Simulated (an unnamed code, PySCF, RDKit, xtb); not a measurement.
**CHO+: from the formula to a structure**

Task: start from the formula CHO+ (charge +1), draw up candidate structures, narrow them down in stages, and characterise the one that lies lowest at 298.15 K.

Plan: many cheap relaxations first (GFN2-xTB), then density-functional screening, relaxation at PBE-D3(BJ)/def2-SVP, vibrations and a final energy. The numbers are computed, not measured.

6 further runs of the same task are left out: 6 set aside as unsound or not needed.

## 1. Drawing up candidates

A program enumerates the bonding patterns with one Lewis structure each (two rings at most, one unusual centre or charged pair), with their diastereomers. O–O, O–halogen and N–halogen bonds and N–N–N chains are not drawn. That gives 1 candidate.

| label | SMILES | spin |
| --- | --- | --- |
| c368 | [CH+]=O | singlet |

Candidates are built by distance geometry, with a force field where one applies, in up to four conformers (letters a to d). 2 starts with atoms placed at random are added, to find patterns that the rules miss.

## 2. First filter: tight binding

All 3 starts are relaxed the same way. One of them, c049 (atoms placed at random), in full:

Contents of start.xyz:

```xyz
3
c049
C     -0.620110    -0.725650    -0.523430
O     -0.153670     0.879390    -0.844860
H     -0.872400     0.071640     0.542960
```

Command:

```bash
$ xtb start.xyz --gfn 2 --opt --chrg 1
```

Output, cut to the lines that bear on the results:

```text
* xtb version 6.7.1
[...]
          :  # basis functions                   9          :
[...]
          :  # electrons                        10          :
[...]
          :  Hamiltonian                  GFN2-xTB          :
[...]
          :  net charge                          1          :
          :  unpaired electrons                  0          :
[...]
   *** convergence criteria satisfied after 14 iterations ***
[...]
   *** GEOMETRY OPTIMIZATION CONVERGED AFTER 12 ITERATIONS ***
[...]
   *** convergence criteria satisfied after 3 iterations ***
[...]
         ::                     SUMMARY                     ::
         :::::::::::::::::::::::::::::::::::::::::::::::::::::
         :: total energy              -6.122119626921 Eh    ::
         :: gradient norm              0.000428442950 Eh/a0 ::
         :: HOMO-LUMO gap              7.204542075318 eV    ::
         ::.................................................::
         :: SCC energy                -6.229607824320 Eh    ::
         :: -> isotropic ES            0.188214572816 Eh    ::
         :: -> anisotropic ES         -0.020543677561 Eh    ::
         :: -> anisotropic XC          0.006472365872 Eh    ::
         :: -> dispersion             -0.000275018118 Eh    ::
         :: repulsion energy           0.107488197398 Eh    ::
         :: add. restraining           0.000000000000 Eh    ::
         :: total charge               1.000000000000 e     ::
         :::::::::::::::::::::::::::::::::::::::::::::::::::::
[...]
         5        2.0000           -0.8958415             -24.3771 (HOMO)
         6                         -0.6310794             -17.1725 (LUMO)
[...]
     #   Z          covCN         q      C6AA      α(0)
     1   6 C        1.779     0.334    23.792     7.885
     2   8 O        0.856     0.330    11.353     4.517
     3   1 H        0.924     0.337     0.610     1.221
[...]
     #   Z sym  total        # sym  WBO       # sym  WBO       # sym  WBO
 ---------------------------------------------------------------------------
     1   6 C    3.701 --     2 O    2.843     3 H    0.859
     2   8 O    2.871 --     1 C    2.843
     3   1 H    0.887 --     1 C    0.859
 ---------------------------------------------------------------------------
[...]
molecular dipole:
                 x           y           z       tot (Debye)
 q only:       -1.043       0.135      -0.508
   full:       -1.101       0.070      -0.396       2.979
molecular quadrupole (traceless):
[...]
          | TOTAL ENERGY               -6.122119626921 Eh   |
          | GRADIENT NORM               0.000428442950 Eh/α |
          | HOMO-LUMO GAP               7.204542075318 eV   |
           -------------------------------------------------
[...]
```

## 3. Distinct minima at GFN2-xTB

3 of the 3 relaxations converged; 1 ended on a minimum already found. 2 distinct structures remain:

| label | start | SMILES after | spin | energy (kcal/mol) |
| --- | --- | --- | --- | --- |
| c368a | drawn and random | [CH+]=O | singlet | 0.0 |
| c923 | random | [C][OH] ‡ | singlet | 36.0 |

‡ marks the bonded skeleton alone, with all bonds drawn single: no Lewis structure was assigned that passes a check against the bond lengths.

## 4. Screening with a density functional

A choice of the minima (the low ones first, few conformers of a pattern, up to a cap) and the lowest that fell apart get a single point at r2SCAN-D4/def2-SVP on the tight-binding geometry, and one at HF/STO-3G for comparison. The lowest singlets are also tried as triplets at the same geometry (label ending in t). The first, c368a:

Contents of input.yaml:

```yaml
basis:
  gaussian: {orbitals: def2-SVP}
crystal:
  periodic: [false, false, false]
  atoms:
    - {symbol: C, position_ang: [-3.880981, 1.216891, 1.109480]}
    - {symbol: O, position_ang: [-3.546958, 0.178874, 1.089580]}
    - {symbol: H, position_ang: [-4.217256, 2.261316, 1.130541]}
total_charge: 1
magnetization: {spin_polarized: false, initial_magnetization: 0}
hamiltonian: {xc: {name: r2SCAN}, dispersion: d4}
scf: {lower_state_search: "off"}
output: {orbitals: {seedname: orbitals}}
```

Command:

```bash
$ dft run input.yaml --threads 1 --pin off --max-ram 2610MiB --events-out events.jsonl --progress --plain --runs-dir runs
```

Output:

```text
Warning: RAYON_NUM_THREADS=1 ignored (pool sized by the plan → 1); use --threads N
Functional definition: r2SCAN
  name "r2SCAN"
  parameter k0 = 0.174
  parameter k1 = 0.065
  parameter a1 = 4.9479
  exchange = r2scan_x(k0 = k0, k1 = k1, a1 = a1)
  correlation = r2scan_c
these checks for a lower state are left out or cut short: stability, starts, cluster_reference, orbital_swaps, neighbouring_geometries, increment
359 factors; their error is unknown
mean field evaluation 1: about -3075.6785 eV, gradient 7.5e1 eV
mean field evaluation 2: about -3024.2538 eV, gradient 1.6e2 eV
mean field evaluation 4: about -3085.5999 eV, gradient 4.8e0 eV
mean field evaluation 8: about -3085.6414 eV, gradient 5.0e-3 eV
mean field -3085.64143920 eV, -113.3952313678 hartree, gradient 2.2e-6 eV, S^2 0.000000; 0 other end points of the search recorded, 0 dependent functions left out
reference -3085.64144277 eV, -113.3952314989 hartree; 7, 7 occupied and 26, 26 virtual orbitals, 359 factors
Total energy: -3085.64387877 eV, -113.3953210202 hartree
Checks for a lower state left out: stability, starts, cluster_reference, orbital_swaps, neighbouring_geometries, increment
```

It took 0.52 s on 1 thread of Intel Xeon 6975P-C (Granite Rapids), shared host.

Relative energies in kcal/mol, each column from its lowest structure that stays in one piece:

| label | SMILES | spin | GFN2-xTB | HF/STO-3G | r2SCAN-D4/def2-SVP |
| --- | --- | --- | --- | --- | --- |
| c368a | [CH+]=O | singlet | 0.0 | 0.0 | 0.0 |
| c923 | [C][OH] ‡ | singlet | 36.0 | 22.2 | 42.2 |
| c923t | [C][OH] ‡ | triplet | – | – | 153.0 |
| c368at | [CH+]=O | triplet | – | – | 192.3 |

‡ marks the bonded skeleton alone, with all bonds drawn single: no Lewis structure was assigned that passes a check against the bond lengths.

## 5. Third filter: density-functional geometries

3 candidates are relaxed at PBE-D3(BJ)/def2-SVP (chosen among the lowest in one piece, with other spins of them). The first, c368a:

Contents of input.yaml:

```yaml
crystal:
  periodic: [false, false, false]
  atoms:
    - symbol: C
      position_ang: [-3.880981, 1.216891, 1.109480]
    - symbol: O
      position_ang: [-3.546958, 0.178874, 1.089580]
    - symbol: H
      position_ang: [-4.217256, 2.261316, 1.130541]
basis:
  gaussian:
    orbitals: def2-SVP
hamiltonian:
  xc: pbe
  dispersion: d3bj
total_charge: 1
scf:
  lower_state_search: "off"
relax:
  f_tol: 0.003
```

Command:

```bash
$ dft run input.yaml --threads 1 --pin off --max-ram 2610MiB --events-out events.jsonl --progress --plain --runs-dir runs
```

Output, cut to the lines that bear on the results:

```text
Warning: RAYON_NUM_THREADS=1 ignored (pool sized by the plan → 1); use --threads N
[...]
Functional definition: PBE
  name "PBE"
[...]
359 factors; their error is unknown
[...]
mean field -3084.01998934 eV, -113.3356441844 hartree, gradient 2.8e-6 eV, S^2 0.000000; 0 other end points of the search recorded, 0 dependent functions left out
[...]
reference -3084.02000347 eV, -113.3356447036 hartree; 7, 7 occupied and 26, 26 virtual orbitals, 359 factors
relax step   1: F+E_penalty+E_count = -3084.03896420 eV  Δ(F+E_penalty+E_count) = +0.000e0 eV  max|allowed force component| = 3.972e0 eV/Å  Δτ_max = 0.0000 Å  (14 SCF iters, accepted)
[...]
relax step   3: F+E_penalty+E_count = -3084.10235815 eV  Δ(F+E_penalty+E_count) = -1.537e-3 eV  max|allowed force component| = 4.900e-2 eV/Å  Δτ_max = 0.0032 Å  (19 SCF iters, accepted)
[...]
relax step   4: F+E_penalty+E_count = -3084.10236728 eV  Δ(F+E_penalty+E_count) = -9.127e-6 eV  max|allowed force component| = 2.011e-3 eV/Å  Δτ_max = 0.0003 Å  (12 SCF iters, accepted)
Total energy: -3084.10238160 eV, -113.3386720441 hartree
Atom 0 at    -3.881645     1.218867     1.109673 Å, force    -0.000372     0.000011     0.002011 eV/Å
Atom 1 at    -3.539059     0.154379     1.089022 Å, force     0.000270    -0.000266    -0.001011 eV/Å
Atom 2 at    -4.224490     2.283835     1.130906 Å, force     0.000102     0.000254    -0.001000 eV/Å
Dipole moment:    -0.231723     0.719946     0.014084 e Å
Checks for a lower state left out: stability, starts, cluster_reference, orbital_swaps, neighbouring_geometries, increment
```

It took 0.81 s on 1 thread of Intel Xeon 6975P-C (Granite Rapids), shared host.

Energy change by step (eV): 0.0000, -0.0619, -0.0634, -0.0634.

After the run. Bond lengths: C1–O2 1.118 Å, C1–H3 1.119 Å. Angles: O2–C1–H3 180.0°.

## 6. Ranking at PBE-D3(BJ)/def2-SVP

| label | spin | r2SCAN-D4/def2-SVP (kcal/mol) | PBE-D3(BJ)/def2-SVP, relaxed (kcal/mol) | time |
| --- | --- | --- | --- | --- |
| c368a | singlet | 0.0 | 0.0 | 0.81 s |
| c923 | singlet | 42.2 | 40.4 | 1.1 s |
| c923t | triplet | 153.0 | 129.6 | 12 s |

c368a: Bond lengths: C1–O2 1.118 Å, C1–H3 1.119 Å. Angles: O2–C1–H3 180.0°.

c923: Bond lengths: C1–O2 1.170 Å, O2–H3 1.011 Å. Angles: C1–O2–H3 180.0°.

c923t: Bond lengths: C1–O2 1.232 Å, O2–H3 1.019 Å. Angles: C1–O2–H3 117.1°.

## 7. Vibrations and thermal terms

The lowest few in one piece go on as finalists. Harmonic vibrations at PBE-D3(BJ)/def2-SVP test each finalist and give the zero-point energy and the thermal terms. The first, c368a:

Contents of input.yaml:

```yaml
crystal:
  periodic: [false, false, false]
  atoms:
    - {symbol: C, position_ang: [0.000000, 0.000000, -0.000182]}
    - {symbol: O, position_ang: [0.000000, 0.000000, -1.118631]}
    - {symbol: H, position_ang: [0.000000, 0.000000, 1.118813]}
basis:
  gaussian:
    orbitals: def2-SVP
scf:
  lower_state_search: off
hamiltonian:
  xc: {name: PBE}
  dispersion: d3bj
phonons: {}
total_charge: 1
```

Command:

```bash
$ dft run input.yaml --threads 1 --pin off --max-ram 2610MiB --events-out events.jsonl --progress --plain --runs-dir runs
```

Output, cut to the lines that bear on the results:

```text
Warning: RAYON_NUM_THREADS=1 ignored (pool sized by the plan → 1); use --threads N
[... 2 set-up lines as earlier in the session ...]
[...]
359 factors; their error is unknown
[...]
mean field -3084.08343151 eV, -113.3379756411 hartree, gradient 1.4e-6 eV, S^2 0.000000; 0 other end points of the search recorded, 0 dependent functions left out
[...]
reference -3084.08344583 eV, -113.3379761675 hartree; 7, 7 occupied and 26, 26 virtual orbitals, 359 factors
[...]
359 factors; their error is unknown
mean field -3084.08340957 eV, -113.3379748349 hartree, gradient 2.0e-7 eV, S^2 0.000000; 0 other end points of the search recorded, 0 dependent functions left out
[...]
reference -3084.08342389 eV, -113.3379753613 hartree; 7, 7 occupied and 26, 26 virtual orbitals, 359 factors
[...]
359 factors; their error is unknown
[...]
reference -3084.08334932 eV, -113.3379726207 hartree; 7, 7 occupied and 26, 26 virtual orbitals, 359 factors
[...]
359 factors; their error is unknown
mean field -3084.08332989 eV, -113.3379719066 hartree, gradient 4.4e-7 eV, S^2 0.000000; 0 other end points of the search recorded, 0 dependent functions left out
[...]
reference -3084.08334420 eV, -113.3379724327 hartree; 7, 7 occupied and 26, 26 virtual orbitals, 359 factors
Total energy: -3084.10238190 eV, -113.3386720550 hartree
Atom 0 at     0.000000     0.000000    -0.000182 Å, force     0.000000    -0.000000     0.000128 eV/Å
Atom 1 at     0.000000     0.000000    -1.118631 Å, force     0.000000     0.000000    -0.000324 eV/Å
Atom 2 at     0.000000     0.000000     1.118813 Å, force    -0.000000     0.000000     0.000196 eV/Å
Dipole moment:     0.000000     0.000000     0.756450 e Å
Vibrations: 813.63 813.63 2200.66 3150.56 cm⁻¹, zero-point energy 0.432611 eV
Checks for a lower state left out: stability, starts, cluster_reference, orbital_swaps, neighbouring_geometries, increment
```

It took 2.6 s on 1 thread of Intel Xeon 6975P-C (Granite Rapids), shared host.

## 8. Zero-point energy and free-energy terms

At 298.15 K and 1 atm, ideal gas, rigid rotor and harmonic oscillator:

| label | SMILES | spin | point group | lowest mode (cm⁻¹) | zero-point (kcal/mol) | G − E (kcal/mol) |
| --- | --- | --- | --- | --- | --- | --- |
| c368a | [CH+]=O | singlet | C∞v | 814 | 10.0 | -2.2 |
| c923 | [C][OH] ‡ | singlet | C∞v | 426 | 8.7 | -3.7 |
| c923t | [C][OH] ‡ | triplet | Cs | 1118 | 8.4 | -5.4 |

‡ marks the bonded skeleton alone, with all bonds drawn single: no Lewis structure was assigned that passes a check against the bond lengths.

## 9. The final energy

Each finalist gets a single point at CCSD(T)/def2-TZVPP.

c368a, CCSD(T)/def2-TZVPP:

Changes to input.yaml since step 7:

```diff
@@ -8,9 +8,6 @@
   gaussian:
-    orbitals: def2-SVP
-scf:
-  lower_state_search: off
-hamiltonian:
-  xc: {name: PBE}
-  dispersion: d3bj
-phonons: {}
+    orbitals: def2-TZVPP
 total_charge: 1
+correlation:
+  method: ccsd_t
+  frozen_orbitals: {C: 1, H: 0, O: 1}
```

Command:

```bash
$ dft run input.yaml --threads 1 --pin off --max-ram 2610MiB --events-out events.jsonl --progress --plain --runs-dir runs
```

Output, cut to the lines that bear on the results:

```text
Warning: RAYON_NUM_THREADS=1 ignored (pool sized by the plan → 1); use --threads N
Functional definition: HF
  name "HF"
[...]
479 factors; integrals over basis functions are off by at most 1.3e-3 eV
[...]
mean field -3075.22093912 eV, -113.0122850531 hartree, gradient 1.1e-6 eV, S^2 0.000000; 0 other end points of the search recorded, 0 dependent functions left out
2 core orbitals not correlated: weight in the atoms' cores, before any rotation towards them, 1.000 or more for the frozen orbitals, at most 0.000 for the correlated occupied ones
reference -3075.22093912 eV, -113.0122850531 hartree; 5, 5 occupied and 69, 69 virtual orbitals, 479 factors
second order -9.93963672 eV of doubles, -0.00000000 eV of singles
cycle   1  -9.48172271 eV  change    4.6e-1 eV  update   1.0e-1
[...]
cycle   9  -9.94340664 eV  change   -5.4e-6 eV  update   6.1e-6
perturbative correction -0.47109744 eV, -0.0173125118 hartree
Total energy: -3085.63544321 eV, -113.3950110191 hartree
```

Wall time 0.74 s (1 thread of Intel Xeon 6975P-C (Granite Rapids), shared host).

## 10. c923 at CCSD(T)/def2-TZVPP

Contents of input.yaml:

```yaml
crystal:
  periodic: [false, false, false]
  atoms:
    - {symbol: C, position_ang: [0.000000, 0.000000, -1.117324]}
    - {symbol: O, position_ang: [0.000000, 0.000000, 0.052969]}
    - {symbol: H, position_ang: [0.000000, 0.000000, 1.064355]}
basis:
  gaussian: {orbitals: def2-TZVPP}
total_charge: 1
correlation: {method: ccsd_t, frozen_orbitals: {C: 1, H: 0, O: 1}}
```

Command:

```bash
$ dft run input.yaml --threads 1 --pin off --max-ram 2610MiB --events-out events.jsonl --progress --plain --runs-dir runs
```

Output, cut to the lines that bear on the results:

```text
Warning: RAYON_NUM_THREADS=1 ignored (pool sized by the plan → 1); use --threads N
[... 2 set-up lines as earlier in the session ...]
[...]
484 factors; integrals over basis functions are off by at most 1.3e-3 eV
[...]
mean field -3073.86603522 eV, -112.9624932531 hartree, gradient 9.4e-7 eV, S^2 0.000000; 0 other end points of the search recorded, 0 dependent functions left out
2 core orbitals not correlated: weight in the atoms' cores, before any rotation towards them, 1.000 or more for the frozen orbitals, at most 0.000 for the correlated occupied ones
reference -3073.86603522 eV, -112.9624932531 hartree; 5, 5 occupied and 69, 69 virtual orbitals, 484 factors
second order -9.27373465 eV of doubles, -0.00000000 eV of singles
cycle   1  -9.19812282 eV  change    7.6e-2 eV  update   9.2e-2
[...]
cycle   9  -9.60725022 eV  change    1.3e-6 eV  update   7.4e-6
perturbative correction -0.43389360 eV, -0.0159452957 hartree
Total energy: -3083.90717904 eV, -113.3314984823 hartree
```

Run time: 0.77 s. Hardware: 1 thread of Intel Xeon 6975P-C (Granite Rapids), shared host.

## 11. Free energies and the winner

Energies in kcal/mol from c368a; G adds the thermal terms to the CCSD(T)/def2-TZVPP energy. The columns left of the relaxed level are at the tight-binding geometries.

| label | SMILES | spin | r2SCAN-D4/def2-SVP | PBE-D3(BJ)/def2-SVP | HF/def2-TZVPP | MP2/def2-TZVPP | CCSD(T)/def2-TZVPP | G | share at equilibrium | T1 |
| --- | --- | --- | --- | --- | --- | --- | --- | --- | --- | --- |
| c368a | [CH+]=O | singlet | 0.0 | 0.0 | 0.0 | 0.0 | 0.0 | 0.0 | 100.0 % | 0.020 |
| c923 | [C][OH] ‡ | singlet | 42.2 | 40.4 | 31.2 | 46.6 | 39.9 | 38.4 | < 0.1 % | 0.020 |
| c923t | [C][OH] ‡ | triplet | 153.0 | 129.6 | 102.1 | 140.7 | 135.8 | 132.6 | < 0.1 % | 0.027 |

‡ marks the bonded skeleton alone, with all bonds drawn single: no Lewis structure was assigned that passes a check against the bond lengths.

Lowest found: c368a, `[CH+]=O`, a singlet of point group C∞v. Bond lengths: C1–O2 1.118 Å, C1–H3 1.119 Å. Angles: O2–C1–H3 180.0°.

```xyz
3

C     0.0000    0.0000   -0.0002
O     0.0000    0.0000   -1.1186
H     0.0000    0.0000    1.1188
```

## 12. Density, orbitals and dipole (PBE0/def2-TZVPD)

Contents of input.yaml:

```yaml
crystal:
  periodic: [false, false, false]
  atoms:
    - {symbol: C, position_ang: [0.000000, 0.000000, -0.000182]}
    - {symbol: O, position_ang: [0.000000, 0.000000, -1.118631]}
    - {symbol: H, position_ang: [0.000000, 0.000000, 1.118813]}
basis:
  gaussian:
    orbitals: def2-TZVPD
output:
  forces: true
  orbitals: {seedname: orbitals}
total_charge: 1
hamiltonian:
  xc: pbe0
```

Command:

```bash
$ dft run input.yaml --threads 1 --pin off --max-ram 2610MiB --events-out events.jsonl --progress --plain --runs-dir runs
```

Output, cut to the lines that bear on the results:

```text
Warning: RAYON_NUM_THREADS=1 ignored (pool sized by the plan → 1); use --threads N
Functional definition: PBE0
  name "PBE0"
[...]
409 factors; their error is unknown
[...]
mean field -3087.55553796 eV, -113.4655731996 hartree, gradient 4.2e-5 eV, S^2 0.000000; 0 other end points of the search recorded, 0 dependent functions left out
[...]
reference -3087.55555546 eV, -113.4655738428 hartree; 7, 7 occupied and 79, 79 virtual orbitals, 409 factors
Total energy: -3087.55555546 eV, -113.4655738428 hartree
Atom 0 at     0.000000     0.000000    -0.000182 Å, force    -0.000000    -0.000000    -1.949965 eV/Å
Atom 1 at     0.000000     0.000000    -1.118631 Å, force     0.000000     0.000000     2.581534 eV/Å
Atom 2 at     0.000000     0.000000     1.118813 Å, force     0.000000    -0.000000    -0.631570 eV/Å
Dipole moment:     0.000000     0.000000     0.795882 e Å
```

Wall time 0.52 s (1 thread of Intel Xeon 6975P-C (Granite Rapids), shared host).

## 13. Frequencies after a tight-binding relaxation (GFN2-xTB)

Contents of start.xyz:

```xyz
3
c368a
C      0.000000     0.000000    -0.000182
O      0.000000     0.000000    -1.118631
H      0.000000     0.000000     1.118813
```

Command:

```bash
$ xtb start.xyz --gfn 2 --ohess tight --chrg 1
```

Output, cut to the lines that bear on the results:

```text
* xtb version 6.7.1
[...]
          :  # basis functions                   9          :
[...]
          :  # electrons                        10          :
[...]
          :  Hamiltonian                  GFN2-xTB          :
[...]
          :  net charge                          1          :
          :  unpaired electrons                  0          :
[...]
   *** convergence criteria satisfied after 9 iterations ***
[...]
   *** GEOMETRY OPTIMIZATION CONVERGED AFTER 5 ITERATIONS ***
[...]
   *** convergence criteria satisfied after 3 iterations ***
[...]
         ::                     SUMMARY                     ::
         :::::::::::::::::::::::::::::::::::::::::::::::::::::
         :: total energy              -6.122119772251 Eh    ::
         :: gradient norm              0.000003684884 Eh/a0 ::
         :: HOMO-LUMO gap              7.204225664053 eV    ::
         ::.................................................::
         :: SCC energy                -6.229569063267 Eh    ::
         :: -> isotropic ES            0.188196707920 Eh    ::
         :: -> anisotropic ES         -0.020549896234 Eh    ::
         :: -> anisotropic XC          0.006476453833 Eh    ::
         :: -> dispersion             -0.000275009027 Eh    ::
         :: repulsion energy           0.107449291016 Eh    ::
         :: add. restraining           0.000000000000 Eh    ::
         :: total charge               1.000000000000 e     ::
         :::::::::::::::::::::::::::::::::::::::::::::::::::::
[...]
         5        2.0000           -0.8957749             -24.3753 (HOMO)
         6                         -0.6310245             -17.1711 (LUMO)
[...]
     #   Z          covCN         q      C6AA      α(0)
     1   6 C        1.779     0.334    23.793     7.885
     2   8 O        0.856     0.330    11.353     4.517
     3   1 H        0.924     0.337     0.609     1.221
[...]
molecular dipole:
                 x           y           z       tot (Debye)
 q only:        0.000       0.000       0.015
   full:        0.000       0.000       0.157       0.399
molecular quadrupole (traceless):
[...]
          | TOTAL ENERGY               -6.122119772251 Eh   |
          | TOTAL ENTHALPY             -6.102808277924 Eh   |
          | TOTAL FREE ENERGY          -6.125658015036 Eh   |
          | GRADIENT NORM               0.000003687683 Eh/α |
[...]
```

[end of part 1 of 2]
